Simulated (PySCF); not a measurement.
**Telling isomers of C4H7FO apart by NMR**

[PySCF 2.14.0 with density-fitted response routines: structure optimised with GFN2-xTB; NMR shieldings at PBE0/pcSseg-1/GIAO; spin–spin couplings from B3LYP/pcJ-1 (spin–dipole term left out of most H,H and C,H couplings); in vacuum; non-relativistic; one conformer; one averaged value for each set of equivalent atoms]

Chemical shifts δ = σref − σ; TMS for $^{1}$H (σ = 31.72 ppm), $^{13}$C (σ = 186.93 ppm), all at this level. Multiplet labels drop J under 1 Hz and among equivalent protons, and merge close values. Unscaled 3J(H,H) run several per cent high. Splittings of carbon signals by F and P are missing where no couplings were computed. Where no couplings were computed, multiplicities follow the n + 1 count of equivalent neighbours, and m marks all less simple cases (inequivalent or close neighbours, rings, F or P nearby). Vicinal couplings that depend on rotamer populations or ring flexing (ring, CH–CH, X–H and H–F types) are those of the one conformer. One-bond C–F couplings are unscaled and too large by tens of Hz. Shifts are as computed. Against solution values, carbons near 30 ppm lie about +3 ppm off and those near 130 ppm about +5 ppm. Of 1211 compounds with measured shifts, 218 miss one by over three times the rms of a fit or turn the order of signals round; such compounds aren't used in these exercises. Across acyclic CH2–CH2 and CH–CH2 bonds, 3J(H,H) assumes equally populated rotamers.

(1) Tabulate the signals of `CCO/C=C/F`, `CC(C)(F)C=O`, `CCCC(=O)F`, `CC(=O)CCF` and their relative energies.

(2) What is the quickest way to tell CCCC(=O)F from CC(=O)CCF?

(3) What is the quickest way to tell CCO/C=C/F from CC(=O)CCF?

(4) What is the quickest way to tell CC(C)(F)C=O from CCCC(=O)F?

## Answers

(1) 
| SMILES | carbon types | δC | δH | E rel. (kcal/mol) |
| --- | --- | --- | --- | --- |
| CCO/C=C/F | 2×CH 1×CH2 1×CH3 | 146.4, 143.1, 66.2, 17.4 | 7.27 (dd, 1H), 6.80 (dd, 1H), 3.50 (q, 2H), 1.41 (t, 3H) | 43.4 |
| CC(C)(F)C=O | 1×C 1×CH 2×CH3 | 215.5, 100.3, 25.8 | 10.47 (d, 1H), 1.42 (d, 6H) | 18.1 |
| CCCC(=O)F | 1×C 2×CH2 1×CH3 | 173.0, 36.0, 20.8, 15.1 | 2.54 (td, 2H), 1.64 (qtd, 2H), 1.10 (td, 3H) | 0.0 |
| CC(=O)CCF | 1×C 2×CH2 1×CH3 | 213.4, 87.2, 48.6, 36.1 | 4.97 (m, 2H), 2.45 (m, 2H), 2.34 (s, 3H) | 16.9 |

Energies are electronic energies at PBE0/pcSseg-1 on these geometries, without zero-point or thermal terms, each for the one conformer computed, which needn't be the lowest.

(2) Both give the same number of carbon signals, with the same numbers of each carbon type, so the positions decide. The first has a carbonyl carbon (C) at 173.0 ppm, the second an sp3 CH2 bonded to F at 87.2 ppm. Their most deshielded carbons lie at 173.0 and 213.4 ppm. In the proton spectra the most deshielded non-exchanging signals are 2.54 (td, J = 6.8, 5.3 Hz, 2H) and 4.97 (m, 2H).

(3) Both give the same number of carbon signals, but DEPT or the intensities differ. The first has an alkene carbon bearing oxygen (CH) at 146.4 ppm, the second a ketone carbonyl carbon (C) at 213.4 ppm. In the proton spectra the most deshielded non-exchanging signals are 7.27 (dd, J = 11.3, 10.9 Hz, 1H) and 4.97 (m, 2H).

(4) Count the carbon signals: 3 against 4. The first has an aldehyde carbonyl carbon (CH) at 215.5 ppm, the second a carbonyl carbon (C) at 173.0 ppm. In the proton spectra the most deshielded non-exchanging signals are 10.47 (d, J = 9.8 Hz, 1H) and 2.54 (td, J = 6.8, 5.3 Hz, 2H).

Wall-clock times with 13 atoms in the input: PBE0/pcSseg-1 NMR shielding (4 runs), 9.8 to 27 s each; B3LYP/pcJ-1 indirect spin-spin coupling (3 runs), 24 to 48 s each. They ran on one thread of Arm Neoverse V2 (where recorded). This isn't a like-for-like benchmark. Some hosts were shared, so the times are rough.
